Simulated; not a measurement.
Related cells compared by their lattice constants.

Cell A: SnC (wurtzite, P6₃mc), 4 atoms in the cell; this is a structure built by hand that this text hasn't matched to a measured one, k-point mesh 12×12×6 on the run's own vectors.
```xyz
4
Lattice="3.5913 0.0000 0.0000 -1.7956 3.1101 0.0000 0.0000 0.0000 5.8796" Properties=species:S:1:pos:R:3 pbc="T T T"
Sn     0.0000     2.0734     0.0018
C      1.7956     1.0367     0.7331
Sn     1.7956     1.0367     2.9416
C      0.0000     2.0734     3.6729
```

Cell B: SnC (P6₃/mmc), 4 atoms in the cell; this is a structure built by hand that this text hasn't matched to a measured one, k-point mesh 12×12×8 on the run's own vectors.
```yaml
crystal:
  lattice:
    - [3.73010, 0.00000, 0.00000]
    - [-1.86505, 3.23036, 0.00000]
    - [0.00000, 0.00000, 5.36692]
  atoms:
    - { symbol: Sn, position: [0.33333, 0.66667, 0.25000] }
    - { symbol: C, position: [0.33333, 0.66667, 0.75000] }
    - { symbol: Sn, position: [0.66667, 0.33333, 0.75000] }
    - { symbol: C, position: [0.66667, 0.33333, 0.25000] }
```

Computed with an electronic-structure code (plane waves, PAW), the program's default PAW set. Each column's cells are at rest at that level. The structures are the rest points that the relaxations reached, not proven lowest. The meshes named are those of the closing points. Distinct lengths of the conventional cell; for sheets those of the run's cell.

Values (Å):

```tsv
system	PBE
A	3.591, 5.880
B	3.730, 5.367
```

With PBE the first length of B exceeds that of A by 0.139 Å.

The program is an electronic-structure code.
